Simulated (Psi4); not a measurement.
# CH5FSi (SMILES C[SiH2]F): M06-2X/6-311+G(d,p), part 2 of 2

Psi4 1.11. Earlier steps stand in the parts before.

## Step 3: The doublet anion: energy and gradient at UM06-2X/6-311+G(d,p)

Input file job.dat:

```
memory 1600 MB

molecule system {
  -1 2
  C     -0.98530320     1.32337521    -0.82581032
  Si     0.84735319    -1.21320417     0.74681976
  F      3.67835190    -1.22756609    -0.33788303
  H     -1.06278197     1.02517642    -2.86690350
  H     -2.92283940     1.34775267    -0.10676953
  H     -0.14588686     3.17530681    -0.46940797
  H      1.01799546    -0.79519675     3.51621340
  H     -0.25265638    -3.74392540     0.23810549
  units bohr
  symmetry c1
}

set {
  basis                6-311+G**
  reference            uks
  puream               true
  e_convergence        1e-09
  d_convergence        1e-08
  scf_type             pk
  dft_radial_points    99
  dft_spherical_points 590
  maxiter              200
}

gradient('m06-2x')
print_variables()
```

Run with:

```sh
$ psi4 -n 1 job.dat job.out
```

job.out:

```text
Psi4 1.11 release

gradient() will perform analytic gradient computation.

   => Loading Basis Set <=

    Name: 6-311+G**
    Role: ORBITAL
    Keyword: BASIS

         ---------------------------------------------------------
                                   SCF
                              UKS Reference
                        1 Threads,   1525 MiB Core
         ---------------------------------------------------------

  ==> Geometry <==

    Molecular point group: c1
    Full point group: C1

    Geometry (in Bohr), charge = -1, multiplicity = 2:

       Center              X                  Y                   Z               Mass
    ------------   -----------------  -----------------  -----------------  -----------------
         C           -2.209604844952     1.953951646118    -0.902018623916    12.000000000000
         SI          -0.376948454952    -0.582627733882     0.670611456084    27.976926534650
         F            2.454050255048    -0.596989653882    -0.414091333916    18.998403162730
         H           -2.287083614952     1.655752856118    -2.943111803916     1.007825032230
         H           -4.147141044952     1.978329106118    -0.182977833916     1.007825032230
         H           -1.370188504952     3.805883246118    -0.545616273916     1.007825032230
         H           -0.206306184952    -0.164620313882     3.440005096084     1.007825032230
         H           -1.476958024952    -3.113348963882     0.161897186084     1.007825032230

  Running in c1 symmetry.

  Rotational constants: A =      0.66577  B =      0.22349  C =      0.18395 [cm^-1]
  Rotational constants: A =  19959.29736  B =   6700.11119  C =   5514.68151 [MHz]
  Nuclear repulsion =  115.959115480258006

  Charge       = -1
  Multiplicity = 2
  Electrons    = 35
  Nalpha       = 18
  Nbeta        = 17

  ==> Algorithm <==

  SCF Algorithm Type is PK.
  DIIS enabled.
  MOM disabled.
  Fractional occupation disabled.
  Guess Type is SAD.
  Energy threshold   = 1.00e-09
  Density threshold  = 1.00e-08
  Integral threshold = 1.00e-12

  ==> Primary Basis <==

  Basis Set: 6-311+G**
    Blend: 6-311+G**
    Number of shells: 54
    Number of basis functions: 104
    Number of Cartesian functions: 107
    Spherical Harmonics?: true
    Max angular momentum: 2

  ==> DFT Potential <==

   => LibXC <=

    Version 7.1.2

   => Composite Functional: M06-2X <=

    Deriv               =              1
    GGA                 =           TRUE
    Meta                =           TRUE

    Exchange Hybrid     =           TRUE
    MP2 Hybrid          =          FALSE

   => Exchange Functionals <=

    1.0000   XC_HYB_MGGA_X_M06_2X

   => Exact (HF) Exchange <=

    0.5400               HF

   => Correlation Functionals <=

    1.0000   XC_MGGA_C_M06_2X

   => LibXC Density Thresholds  <==

    XC_MGGA_C_M06_2X:  1.00E-12
    XC_HYB_MGGA_X_M06_2X:  1.00E-15

   => Molecular Quadrature <=

    Radial Scheme          =       TREUTLER
    Pruning Scheme         =           NONE
    Nuclear Scheme         =       TREUTLER

    Blocking Scheme        =         OCTREE
    BS radius alpha        =              1
    Pruning alpha          =              1
    Radial Points          =             99
    Spherical Points       =            590
    Total Points           =         447830
    Total Blocks           =           3235
    Max Points             =            256
    Max Functions          =            104
    Weights Tolerance      =       1.00E-15

  ==> Integral Setup <==

  Using in-core PK algorithm.
   Calculation information:
      Number of atoms:                   8
      Number of AO shells:              54
      Number of primitives:             93
      Number of atomic orbitals:       107
      Number of basis functions:       104

      Integral cutoff                 1.00e-12
      Number of threads:                 1

  Performing in-core PK
  Using 29817060 doubles for integral storage.
  We computed 1020104 shell quartets total.
  Whereas there are 1103355 unique shell quartets.

  ==> DiskJK: Disk-Based J/K Matrices <==

    J tasked:                  Yes
    K tasked:                  Yes
    wK tasked:                  No
    Memory [MiB]:              892
    Schwarz Cutoff:          1E-12

  Cached 9.1% of DFT collocation blocks in 0.239 [GiB].

  Minimum eigenvalue in the overlap matrix is 9.4090607553E-04.
  Reciprocal condition number of the overlap matrix is 1.1974665958E-04.
    Using symmetric orthogonalization.

  ==> Pre-Iterations <==

  SCF Guess: Superposition of Atomic Densities via on-the-fly atomic UHF (no occupation information).

   -------------------------
    Irrep   Nso     Nmo
   -------------------------
     A        104     104
   -------------------------
    Total     104     104
   -------------------------

  ==> Iterations <==

                        Total Energy        Delta E     RMS |[F,P]|

   @UKS iter SAD:  -429.85782415082542   -4.29858e+02   0.00000e+00
   @UKS iter   1:  -430.08898877760492   -2.31165e-01   7.70923e-03 DIIS/ADIIS
   @UKS iter   2:  -430.07261115347387    1.63776e-02   8.14466e-03 DIIS/ADIIS
   @UKS iter   3:  -430.43309093839616   -3.60480e-01   7.25814e-04 DIIS/ADIIS
   @UKS iter   4:  -430.43761656341974   -4.52563e-03   4.34327e-04 DIIS/ADIIS
   @UKS iter   5:  -430.43933656811174   -1.72000e-03   1.43956e-04 DIIS/ADIIS
   @UKS iter   6:  -430.44013327703533   -7.96709e-04   7.82417e-05 DIIS
   @UKS iter   7:  -430.44066050247380   -5.27225e-04   4.67396e-05 DIIS
   @UKS iter   8:  -430.44111225470442   -4.51752e-04   3.74562e-05 DIIS
   @UKS iter   9:  -430.44149871661574   -3.86462e-04   2.70470e-05 DIIS
   @UKS iter  10:  -430.44170977362415   -2.11057e-04   1.45686e-05 DIIS
   @UKS iter  11:  -430.44171857974129   -8.80612e-06   4.80076e-06 DIIS
   @UKS iter  12:  -430.44172165923135   -3.07949e-06   3.54059e-06 DIIS
   @UKS iter  13:  -430.44172186380854   -2.04577e-07   9.68944e-07 DIIS
   @UKS iter  14:  -430.44172193283043   -6.90219e-08   5.99175e-07 DIIS
   @UKS iter  15:  -430.44172195423351   -2.14031e-08   1.89366e-07 DIIS
   @UKS iter  16:  -430.44172195695683   -2.72331e-09   8.06743e-08 DIIS
   @UKS iter  17:  -430.44172195738258   -4.25757e-10   3.87815e-08 DIIS
   @UKS iter  18:  -430.44172195760592   -2.23338e-10   1.56117e-08 DIIS
   @UKS iter  19:  -430.44172195764259   -3.66640e-11   5.06971e-09 DIIS
  Energy and wave function converged.

  ==> Post-Iterations <==

   Electrons on quadrature grid:
      Nalpha   =   18.0000010927 ; deviation = 1.093e-06
      Nbeta    =   17.0000000068 ; deviation = 6.798e-09
      Ntotal   =   35.0000010995 ; deviation = 1.100e-06

   @Spin Contamination Metric:   8.274062905E-04
   @S^2 Expected:                7.500000000E-01
   @S^2 Observed:                7.508274063E-01
   @S   Expected:                5.000000000E-01
   @S   Observed:                5.000000000E-01

    Orbital Energies [Eh]
    ---------------------

    Alpha Occupied:

       1A    -66.884285     2A    -25.086645     3A    -10.369292
       4A     -5.432073     5A     -3.745722     6A     -3.742737
       7A     -3.742232     8A     -1.190752     9A     -0.648535
      10A     -0.494625    11A     -0.403891    12A     -0.402959
      13A     -0.375346    14A     -0.326544    15A     -0.316192
      16A     -0.250956    17A     -0.237788    18A      0.060812

    Alpha Virtual:

      19A      0.129790    20A      0.138339    21A      0.140803
      22A      0.172210    23A      0.177992    24A      0.184737
      25A      0.208034    26A      0.236107    27A      0.245385
      28A      0.253999    29A      0.302457    30A      0.304435
      31A      0.306431    32A      0.381164    33A      0.399153
      34A      0.411252    35A      0.429320    36A      0.441061
      37A      0.447149    38A      0.470281    39A      0.528522
      40A      0.531192    41A      0.545144    42A      0.604121
      43A      0.610775    44A      0.641940    45A      0.706077
      46A      0.787359    47A      0.801170    48A      0.816362
      49A      0.836647    50A      0.882327    51A      1.020967
      52A      1.029390    53A      1.068085    54A      1.126602
      55A      1.278753    56A      1.286963    57A      1.369126
      58A      1.387021    59A      1.442242    60A      1.479335
      61A      1.569174    62A      1.583521    63A      1.614631
      64A      1.647471    65A      1.682686    66A      1.732058
      67A      1.750761    68A      1.764964    69A      1.803418
      70A      1.856161    71A      1.929247    72A      1.930492
      73A      2.084931    74A      2.182346    75A      2.217764
      76A      2.227175    77A      2.358508    78A      2.376226
      79A      2.607928    80A      2.674623    81A      2.678503
      82A      2.688317    83A      2.709510    84A      2.833776
      85A      2.835869    86A      2.966535    87A      3.394693
      88A      3.917787    89A      3.929019    90A      4.024571
      91A      4.027279    92A      4.081882    93A      4.085943
      94A      4.392199    95A      5.943997    96A      6.608311
      97A      6.611600    98A      6.652390    99A     11.717708
     100A     11.756030   101A     11.773021   102A     24.164980
     103A     67.076799   104A    141.522799

    Beta Occupied:

       1A    -66.884003     2A    -25.086236     3A    -10.367800
       4A     -5.431928     5A     -3.745620     6A     -3.742555
       7A     -3.741770     8A     -1.189798     9A     -0.645958
      10A     -0.492959    11A     -0.402434    12A     -0.402406
      13A     -0.374222    14A     -0.326535    15A     -0.315916
      16A     -0.251191    17A     -0.236817

    Beta Virtual:

      18A      0.127254    19A      0.135422    20A      0.147595
      21A      0.159113    22A      0.189486    23A      0.206577
      24A      0.206798    25A      0.238523    26A      0.244379
      27A      0.246030    28A      0.282758    29A      0.297023
      30A      0.312005    31A      0.332924    32A      0.409014
      33A      0.410666    34A      0.424834    35A      0.431360
      36A      0.437786    37A      0.458533    38A      0.477457
      39A      0.524032    40A      0.534326    41A      0.566763
      42A      0.611728    43A      0.616760    44A      0.650868
      45A      0.710631    46A      0.782637    47A      0.800911
      48A      0.820471    49A      0.843063    50A      0.892242
      51A      1.027572    52A      1.033001    53A      1.070513
      54A      1.129036    55A      1.280135    56A      1.288297
      57A      1.369556    58A      1.388013    59A      1.442382
      60A      1.479259    61A      1.570770    62A      1.583449
      63A      1.616259    64A      1.649364    65A      1.683006
      66A      1.736746    67A      1.759934    68A      1.768176
      69A      1.807000    70A      1.866205    71A      1.929702
      72A      1.932134    73A      2.088410    74A      2.182930
      75A      2.219644    76A      2.228801    77A      2.361048
      78A      2.378213    79A      2.613246    80A      2.684467
      81A      2.688718    82A      2.689548    83A      2.711571
      84A      2.834955    85A      2.838777    86A      2.980451
      87A      3.398637    88A      3.925858    89A      3.935490
      90A      4.025323    91A      4.028079    92A      4.082396
      93A      4.086861    94A      4.392843    95A      5.946119
      96A      6.609032    97A      6.613509    98A      6.652952
      99A     11.718457   100A     11.757614   101A     11.773560
     102A     24.166068   103A     67.076585   104A    141.523300

    Final Occupation by Irrep:
              A
    DOCC [    17 ]
    SOCC [     1 ]
    NA   [    18 ]
    NB   [    17 ]

  @UKS Final Energy:  -430.44172195764259

   => Energetics <=

    Nuclear Repulsion Energy =            115.9591154802580064
    One-Electron Energy =                -830.4523280974688078
    Two-Electron Energy =                 302.5646728421637022
    DFT Exchange-Correlation Energy =     -18.5131821825954788
    Empirical Dispersion Energy =           0.0000000000000000
    VV10 Nonlocal Energy =                  0.0000000000000000
    Total Energy =                       -430.4417219576425850

  UHF NO Occupations:
  HONO-2 :   16  A 1.9999169
  HONO-1 :   17  A 1.9999102
  HONO-0 :   18  A 1.0000000
  LUNO+0 :   19  A 0.0000898
  LUNO+1 :   20  A 0.0000831
  LUNO+2 :   21  A 0.0000780
  LUNO+3 :   22  A 0.0000698

Computation Completed

Properties will be evaluated at   0.000000,   0.000000,   0.000000 [a0]

Properties computed using the SCF density matrix

 Multipole Moments:

 ------------------------------------------------------------------------------------
     Multipole            Electronic (a.u.)      Nuclear  (a.u.)        Total (a.u.)
 ------------------------------------------------------------------------------------

 L = 1.  Multiply by 2.5417464519 to convert [e a0] to [Debye]
 Dipole X            :          8.1047855           -5.9361325            2.1686530
 Dipole Y            :         -3.7610977            2.3560106           -1.4050871
 Dipole Z            :          0.2441042            0.1798230            0.4239272
 Magnitude           :                                                    2.6185950

 ------------------------------------------------------------------------------------

	total time  =         71 seconds =       1.18 minutes

         ------------------------------------------------------------
                                   SCF GRAD
         ------------------------------------------------------------

  ==> Geometry <==

    Molecular point group: c1
    Full point group: C1

    Geometry (in Bohr), charge = -1, multiplicity = 2:

       Center              X                  Y                   Z               Mass
    ------------   -----------------  -----------------  -----------------  -----------------
         C           -2.209604844952     1.953951646118    -0.902018623916    12.000000000000
         SI          -0.376948454952    -0.582627733882     0.670611456084    27.976926534650
         F            2.454050255048    -0.596989653882    -0.414091333916    18.998403162730
         H           -2.287083614952     1.655752856118    -2.943111803916     1.007825032230
         H           -4.147141044952     1.978329106118    -0.182977833916     1.007825032230
         H           -1.370188504952     3.805883246118    -0.545616273916     1.007825032230
         H           -0.206306184952    -0.164620313882     3.440005096084     1.007825032230
         H           -1.476958024952    -3.113348963882     0.161897186084     1.007825032230

  Nuclear repulsion =  115.959115480258006

  ==> Basis Set <==

  Basis Set: 6-311+G**
    Blend: 6-311+G**
    Number of shells: 54
    Number of basis functions: 104
    Number of Cartesian functions: 107
    Spherical Harmonics?: true
    Max angular momentum: 2

  ==> DirectJKGrad: Integral-Direct SCF Gradients <==

    Gradient:                    1
    J tasked:                  Yes
    K tasked:                  Yes
    wK tasked:                  No
    Integrals threads:           1
    Schwarz Cutoff:          1E-12

  ==> DFT Potential <==

   => LibXC <=

    Version 7.1.2

   => Composite Functional: M06-2X <=

    Deriv               =              1
    GGA                 =           TRUE
    Meta                =           TRUE

    Exchange Hybrid     =           TRUE
    MP2 Hybrid          =          FALSE

   => Exchange Functionals <=

    1.0000   XC_HYB_MGGA_X_M06_2X

   => Exact (HF) Exchange <=

    0.5400               HF

   => Correlation Functionals <=

    1.0000   XC_MGGA_C_M06_2X

   => LibXC Density Thresholds  <==

    XC_MGGA_C_M06_2X:  1.00E-12
    XC_HYB_MGGA_X_M06_2X:  1.00E-15

   => Molecular Quadrature <=

    Radial Scheme          =       TREUTLER
    Pruning Scheme         =           NONE
    Nuclear Scheme         =       TREUTLER

    Blocking Scheme        =         OCTREE
    BS radius alpha        =              1
    Pruning alpha          =              1
    Radial Points          =             99
    Spherical Points       =            590
    Total Points           =         447830
    Total Blocks           =           3235
    Max Points             =            256
    Max Functions          =            104
    Weights Tolerance      =       1.00E-15

  -Total Gradient:
     Atom            X                  Y                   Z
    ------   -----------------  -----------------  -----------------
       1       -0.003558200281     0.003660716114    -0.001969614988
       2        0.028131885021    -0.005276865335    -0.006134715898
       3       -0.021066205935     0.001461529150     0.006834724274
       4        0.000900791681     0.000106281485     0.001538389081
       5        0.000131246002    -0.000268955725     0.000182563688
       6        0.000131105587    -0.001669660885    -0.000476770898
       7       -0.001867749861     0.002101306954     0.001308319566
       8       -0.002849558925    -0.000161466795    -0.001221010647

	total time  =          8 seconds =       0.13 minutes

  Variable Map:
  ----------------------------------------------------------------------------
  "CURRENT ENERGY"              =>    -430.441721957643
  "CURRENT REFERENCE ENERGY"    =>    -430.441721957643
  "DD SOLVATION ENERGY"         =>       0.000000000000
  "DFT FUNCTIONAL TOTAL ENERGY" =>    -430.441721957643
  "DFT TOTAL ENERGY"            =>    -430.441721957643
  "DFT VV10 ENERGY"             =>       0.000000000000
  "DFT XC ENERGY"               =>     -18.513182182595
  "GRID ELECTRONS ALPHA"        =>      18.000001092723
  "GRID ELECTRONS BETA"         =>      17.000000006798
  "GRID ELECTRONS TOTAL"        =>      35.000001099521
  "NUCLEAR REPULSION ENERGY"    =>     115.959115480258
  "ONE-ELECTRON ENERGY"         =>    -830.452328097469
  "PCM POLARIZATION ENERGY"     =>       0.000000000000
  "PE ENERGY"                   =>       0.000000000000
  "SCF ITERATION ENERGY"        =>    -430.441721957643
  "SCF ITERATIONS"              =>      19.000000000000
  "SCF TOTAL ENERGY"            =>    -430.441721957643
  "TWO-ELECTRON ENERGY"         =>     302.564672842164
  "XC GRID RADIAL POINTS"       =>      99.000000000000
  "XC GRID SPHERICAL POINTS"    =>     590.000000000000
  "XC GRID TOTAL POINTS"        =>  447830.000000000000

  Array Variable Map:
  ----------------------------------------------------------------------------
  "CURRENT DIPOLE"              =>       2.168652986298 ... 0.423927235572 1 by 3
  "CURRENT GRADIENT"            =>      -0.003558200281 ... -0.001221010647 8 by 3
  "DFT TOTAL GRADIENT"          =>      -0.003558200281 ... -0.001221010647 8 by 3
  "SCF DIPOLE"                  =>       2.168652986298 ... 0.423927235572 1 by 3
  "SCF TOTAL ENERGIES"          =>    -429.857824150825 ... -430.441721957643 1 by 20
  "SCF TOTAL GRADIENT"          =>      -0.003558200281 ... -0.001221010647 8 by 3

    Psi4 run time: 0:01:19.21
```

Run time: 80 s. Hardware: 1 thread of INTEL XEON PLATINUM 8581C at 2.10GHz (Emerald Rapids), shared host; peak memory 0.71 GiB.

## Step 4: Summary of results

What follows sums up all 2 parts.

At M06-2X/6-311+G**:

| quantity | value |
| --- | --- |
| singlet CH5FSi: total energy | -430.48124 Eh |
| singlet CH5FSi: dipole moment | 1.97 D |
| singlet CH5FSi: HOMO energy | -10.55 eV |
| singlet CH5FSi: LUMO energy | 0.20 eV |
| singlet CH5FSi: HOMO–LUMO gap | 10.75 eV |
| doublet anion: total energy | -430.44172 Eh |
| doublet anion: HOMO energy (highest over α and β) | 1.65 eV |
| doublet anion: LUMO energy (lowest over α and β) | 3.46 eV |
| doublet anion: ⟨S²⟩ | 0.751 |
| doublet anion: largest force on an atom | 1.505 eV/Å |
| vertical electron affinity (to the doublet anion) | -1.075 eV |

What this shows: The anion lies 1.08 eV (25 kcal/mol) above the neutral: the electron isn't bound at this level, and such a value depends on the basis. The HOMO (doublet anion) lies at positive energy, 1.65 eV; only total energies tell whether the electron is bound.
